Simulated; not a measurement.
# Al2In: from a trial structure to a relaxed crystal

The calculation used an electronic-structure code, DFT PBE, scalar-relativistic, plane waves, PAW. Cutoff 420 eV, Γ-centred k mesh, Gaussian smearing, no spin polarisation in the final step.

The start puts Al2In on the marcasite structure type (Pnnm, No. 58), with In in place of Fe, Al in place of S, at a guessed volume.

```xyz
6
Lattice="4.7415 0.0000 0.0000 0.0000 5.7869 0.0000 0.0000 0.0000 3.6126" Properties=species:S:1:pos:R:3 pbc="T T T"
Al    0.9502    2.1915    0.0000
Al    3.7913    3.5954    0.0000
Al    3.3209    0.7020    1.8063
Al    1.4205    5.0850    1.8063
In    0.0000    0.0000    0.0000
In    2.3707    2.8935    1.8063
```

Cell and atoms relax at zero pressure; the relaxation can't lower the symmetry of the start. After a coarse first stage the cell is made exact in the group found at 0.06 Å.

The zero of energy is the elements' standard structures at the same level; no fitted shifts are applied.

Q: Describe the relaxed structure.

A: It ends in Immm (No. 71). Conventional cell: a = 3.010 Å, b = 4.005 Å, c = 10.228 Å. Around Al lie 4 Al at 2.82 Å, 2 Al at 3.01 Å and 5 In at 3.15–3.21 Å; In has 2 In at 3.01 Å and 10 Al at 3.15–3.21 Å.

```cif
data_structure
_symmetry_space_group_name_H-M 'Immm'
_symmetry_Int_Tables_number 71
_cell_length_a 3.0100
_cell_length_b 4.0048
_cell_length_c 10.2283
_cell_angle_alpha 90.000
_cell_angle_beta 90.000
_cell_angle_gamma 90.000
_cell_volume 123.29
loop_
_atom_site_label
_atom_site_type_symbol
_atom_site_symmetry_multiplicity
_atom_site_Wyckoff_symbol
_atom_site_fract_x
_atom_site_fract_y
_atom_site_fract_z
_atom_site_occupancy
Al1 Al 4 i 0.00000 0.00000 0.68658 1
In1 In 2 a 0.00000 0.00000 0.00000 1
```

Q: What are its volume, energy, density and gap?

A: The volume per atom is 20.55 Å³ and the density is 4.55 g/cm³. The energy over the elements is 0.16 eV/atom and the gap on the 18×18×18 mesh is 0 eV (a metal).

The final run used a 18×18×18 mesh on its 3-atom cell and 0.10 eV smearing. The k mesh leaves about 4 meV/atom of noise in metals. A structure relaxed within its symmetry needn't be a true minimum.

Cost: 4 runs of about 11 core-minutes in all, on Arm Neoverse V2 (shared hosts).